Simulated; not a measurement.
HgS (P3₂21, No. 154), treated with r²SCAN+SOC (plane waves, PAW).

Run with plane-wave cutoff 560 eV, 12×12×4 k mesh (along the axes of the cell as run), Fermi–Dirac smearing 0.01 eV, PAW data made under PBE.

Cell (measured lattice):

```cif
data_Hg3S3
_chemical_formula_sum 'Hg3 S3'
_space_group_name_H-M_alt 'P3221'
_space_group_IT_number 154
_space_group_name_Hall 'P 32 2"'
_cell_length_a 4.14500
_cell_length_b 4.14500
_cell_length_c 9.49600
_cell_angle_alpha 90.000
_cell_angle_beta 90.000
_cell_angle_gamma 120.000
loop_
_atom_site_label
_atom_site_type_symbol
_atom_site_symmetry_multiplicity
_atom_site_Wyckoff_symbol
_atom_site_fract_x
_atom_site_fract_y
_atom_site_fract_z
_atom_site_occupancy
Hg1 Hg 3 a 0.28020 0.28020 0.00000 1
S1 S 3 b 0.51110 0.51110 0.50000 1
```

**Question.** Predict the band gap and smallest direct gap on the k points sampled.

**Answer.** 
- band gap = 1.68 eV (indirect)
- smallest direct gap on the k points sampled = 1.74 eV

Note: cell and atoms aren't relaxed at this level (largest force component 0.09 eV/Å, pressure 1.8 GPa).

The result took about 13 core-minutes (a rough figure).
